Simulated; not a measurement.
Job for the program: R-revPBE/def2-TZVPPD on CHN (SMILES C#N) with ghost functions. Files ending in .json are basis or fitting sets from the Basis Set Exchange.

Input:
```yaml
crystal:
  periodic: [false, false, false]
  atoms:
    - {symbol: C, position_ang: [0.33629930, 0.29153299, 0.28050844]}
    - {symbol: N, position_ang: [-0.60582657, -0.34621066, 0.13864775]}
    - {symbol: H, position_ang: [1.21049486, 0.88082344, 0.45005079]}
basis:
  gaussian:
    orbitals: def2-TZVPPD.json
    ghost_atoms:
      - {symbol: C, position_ang: [-0.66686913, -0.63005736, 3.69109046]}
      - {symbol: C, position_ang: [0.50122141, 0.19423073, 3.43624003]}
      - {symbol: N, position_ang: [1.41888119, 0.84438635, 3.19656742]}
      - {symbol: H, position_ang: [-1.37861083, -0.09236882, 4.31761387]}
      - {symbol: H, position_ang: [-1.14213782, -0.87802457, 2.74042043]}
      - {symbol: H, position_ang: [-0.37544388, -1.55116639, 4.19593270]}
hamiltonian:
  xc: {name: revPBE}
scf: {lower_state_search: off}
```

Give the final energy of this run.

-93.4395 hartree.
